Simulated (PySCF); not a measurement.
CH6Si, charge -1, doublet, at the geometry of the source list (a state made from the parent by changing its charge; the spin is typed, not shown lowest) (in this run its highest filled SCF level lies above zero, so its values depend strongly on the basis, on diffuse functions most of all); MP2/6-31G** in PySCF.

Here is a job for PySCF.
```python
from pyscf import gto, scf, mp

mol = gto.M(
    atom='''
Si   -0.90600000    0.10350000   -0.02030000
C     0.97630000   -0.11150000    0.02190000
H    -1.47950000   -0.79850000   -1.02150000
H    -1.23290000    1.48800000   -0.36840000
H    -1.46450000   -0.21230000    1.29620000
H     1.25200000   -1.13100000    0.27800000
H     1.43280000    0.54590000    0.75700000
H     1.42180000    0.11590000   -0.94280000
''',
    basis='6-31g**',
    charge=-1,
    spin=1,
    verbose=4,
)

mf = scf.UHF(mol)
mf.kernel()

pt = mp.MP2(mf)
pt.kernel()
print('E(MP2) = %.10f' % pt.e_tot)
```

The log (banner, timings and long lists left out):

```
PySCF version 2.14.0

[INPUT] verbose = 4
[INPUT] num. atoms = 8
[INPUT] num. electrons = 27
[INPUT] charge = -1
[INPUT] spin (= nelec alpha-beta = 2S) = 1
[INPUT] symmetry False subgroup None
[INPUT] Mole.unit = angstrom
[INPUT] Symbol           X                Y                Z      unit          X                Y                Z       unit  Magmom
[INPUT]  1 Si    -0.906000000000   0.103500000000  -0.020300000000 AA   -1.712091868856   0.195586653892  -0.038361440329 Bohr   0.0
[INPUT]  2 C      0.976300000000  -0.111500000000   0.021900000000 AA    1.844939615413  -0.210704462889   0.041385002128 Bohr   0.0
[INPUT]  3 H     -1.479500000000  -0.798500000000  -1.021500000000 AA   -2.795849801294  -1.508946310465  -1.930355236243 Bohr   0.0
[INPUT]  4 H     -1.232900000000   1.488000000000  -0.368400000000 AA   -2.329843338976   2.811912473353  -0.696175104290 Bohr   0.0
[INPUT]  5 H     -1.464500000000  -0.212300000000   1.296200000000 AA   -2.767503909426  -0.401188856245   2.449463002661 Bohr   0.0
[INPUT]  6 H      1.252000000000  -1.131000000000   0.278000000000 AA    2.365937107955  -2.137280246883   0.525343862629 Bohr   0.0
[INPUT]  7 H      1.432800000000   0.545900000000   0.757000000000 AA    2.707599591277   1.031601491400   1.430522676296 Bohr   0.0
[INPUT]  8 H      1.421800000000   0.115900000000  -0.942800000000 AA    2.686812603907   0.219019257837  -1.781633790240 Bohr   0.0

nuclear repulsion = 62.7766899594957
number of shells = 32
number of NR pGTOs = 120
number of NR cGTOs = 62
basis = 6-31g**
ecp = {}

******** <class 'pyscf.scf.uhf.UHF'> ********
method = UHF
initial guess = minao
damping factor = 0
level_shift factor = 0
DIIS = <class 'pyscf.scf.diis.CDIIS'>
diis_start_cycle = 1
diis_space = 8
diis_damp = 0
SCF conv_tol = 1e-09
SCF conv_tol_grad = None
SCF max_cycles = 50
direct_scf = True
direct_scf_tol = 1e-13
number electrons alpha = 14  beta = 13
Set gradient conv threshold to 3.16228e-05
init E= -330.06734874437

cycle= 1 E= -330.105072031417  delta_E= -0.0377  |g|= 0.175  |ddm|= 4.04
cycle= 2 E= -330.130263562368  delta_E= -0.0252  |g|= 0.0625  |ddm|= 0.583
cycle= 3 E= -330.133812039374  delta_E= -0.00355  |g|= 0.0246  |ddm|= 0.349
cycle= 4 E= -330.134811971183  delta_E= -0.001  |g|= 0.00806  |ddm|= 0.307
cycle= 5 E= -330.135063957556  delta_E= -0.000252  |g|= 0.00423  |ddm|= 0.22
cycle= 6 E= -330.135166663321  delta_E= -0.000103  |g|= 0.00145  |ddm|= 0.202
cycle= 7 E= -330.135178147433  delta_E= -1.15e-05  |g|= 0.000376  |ddm|= 0.0784
cycle= 8 E= -330.135178689721  delta_E= -5.42e-07  |g|= 0.000124  |ddm|= 0.0148
cycle= 9 E= -330.135178739467  delta_E= -4.97e-08  |g|= 4.36e-05  |ddm|= 0.00284
cycle= 10 E= -330.135178746246  delta_E= -6.78e-09  |g|= 1.41e-05  |ddm|= 0.00118
cycle= 11 E= -330.135178746795  delta_E= -5.49e-10  |g|= 5.18e-06  |ddm|= 0.000128
Extra cycle  E= -330.135178746833  delta_E= -3.88e-11  |g|= 3.28e-06  |ddm|= 2.23e-05
converged SCF energy = -330.135178746833  <S^2> = 0.75666578  2S+1 = 2.0066547

******** <class 'pyscf.mp.ump2.UMP2'> ********
nocc = (np.int64(14), np.int64(13)), nmo = (62, 62)
E(UMP2) = -330.407061824017  E_corr = -0.271883077183485
E(SCS-UMP2) = -330.416347386962  E_corr = -0.281168640129051
E_corr(same-spin) = -0.0520281374897667
E_corr(oppo-spin) = -0.219854939693718
E(MP2) = -330.4070618240
```
